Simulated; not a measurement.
Results of r²SCAN (plane waves, PAW) for 1T (CdI2-type) TaS2.

Numerical settings: plane-wave cutoff 560 eV, 18×18×10 k mesh (along the axes of the cell as run), Fermi–Dirac smearing 0.05 eV, scalar-relativistic PAW data made under PBE.

Response to compression and expansion:

Shape and atoms are relaxed at each volume.

| V (Å³/atom) | P (GPa) | c (Å) | a (Å) |
|---|---|---|---|
| 19.652 | 1.10 | 6.000 | 3.368 |
| 20.062 | 0.48 | 6.098 | 3.376 |
| 20.471 | 0.00 | 6.200 | 3.382 |
| 20.881 | -0.32 | 6.307 | 3.387 |
| 21.290 | -0.53 | 6.418 | 3.390 |

Note: the cell comes from a level without a dispersion term, which matters for the spacing of layers, chains or molecules; the volume lies 8 % above that of the published cell.
